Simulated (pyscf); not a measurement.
Single points on ωB97X-D3(BJ)/def2-SVP structures (PySCF, gas phase).

### Question
For the elementary gas-phase step F–Si(F)(O–SiH₃)–O–SiH₃ + water (H₂O) + water (H₂O) -> HO–Si(F)(O–SiH₃)–O–SiH₃ + hydrogen fluoride (HF) + water (H₂O) (singlet surface; F–Si, H–O, H–O broken, O–Si, F–H, H–O formed), what barrier and reaction energy does ωB97M-D3(BJ)/def2-TZVP give, measured from the separated reactants?

### Answer
ΔE‡ = 5.0 kcal/mol, ΔE = +9.0 kcal/mol. Zero-point energy shifts the barrier by +5.0 kcal/mol. The separated F–Si(F)(O–SiH₃)–O–SiH₃ kept two soft imaginary modes (27i and 23i cm⁻¹), so it is not quite a minimum, and these modes are missing from its zero-point energy. It is a multi-bond step, with an imaginary mode of 232i cm⁻¹. On the reactant side the descent ends in an adduct with a O–Si contact (not fully relaxed), 10.0 kcal/mol under the separated species and 14.7 kcal/mol under the saddle at ωB97X-D3(BJ)/def2-TZVP. On the product side the descent ends in a bound adduct, 18.1 kcal/mol under the separated species and 14.5 kcal/mol under the saddle at ωB97X-D3(BJ)/def2-TZVP. At ωB97M-D3(BJ) the saddle lies under the separated products, which points to a path from their complex (located at ωB97X-D3(BJ) alone), and parting the products costs more than the saddle. What is counted as formed (O–Si) is already present as a longer contact in the reactant adduct; forming that adduct is a step of its own. One saddle was located; it need not be the lowest between these sides.
